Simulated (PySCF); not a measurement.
Homolysis of single bonds, series C Cl-OH. Gas-phase values, no solvent. One relaxed conformer stands for each flexible species; it need not be the lowest. Strings in code marks are SMILES.

Calculation: PBE0-D4/def2-TZVP (PySCF 2.14.0). 

| species | highest occupied spin orbital (eV) |
|---|---|
| radical fragment (`[Cl]`) | -9.54 |
| whole molecule (`OC(O)(O)O`) | – |
| radical fragment (`O[C](O)O`) | -5.05 |
| radical fragment (`[OH]`) | … |

Q: Complete the blanks.

A: 
- radical fragment (`[OH]`), highest occupied spin orbital (eV): -9.09
